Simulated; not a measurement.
Input:

```yaml
crystal:
  periodic: [false, false, false]
  atoms:
    - { symbol: O, position_ang: [-0.597998, 1.512066, -0.307507] }
    - { symbol: S, position_ang: [0.680977, 0.589967, -0.889055] }
    - { symbol: C, position_ang: [0.556785, -0.697444, 0.361617] }
    - { symbol: S, position_ang: [-0.377746, -2.004586, 0.22289] }
    - { symbol: H, position_ang: [-1.411129, 1.099541, -0.673057] }
    - { symbol: H, position_ang: [1.14911, -0.499543, 1.285113] }
basis:
  gaussian: { orbitals: def2-SVP }
hamiltonian:
  xc: lda
phonons: {}
```

Command:

```bash
$ dft run input.yaml --threads 1 --pin off --max-ram 2048MiB --backend cpu --events-out ev --progress --plain --runs-dir out
```

Hardware: 1 thread of Intel(R) Xeon(R) Platinum 8559C (Emerald Rapids), on a shared host.

Q: Roughly how long does this run take, and how much memory?

A: 19 s, with a peak of 0.25 GiB, for 0 ionic steps.
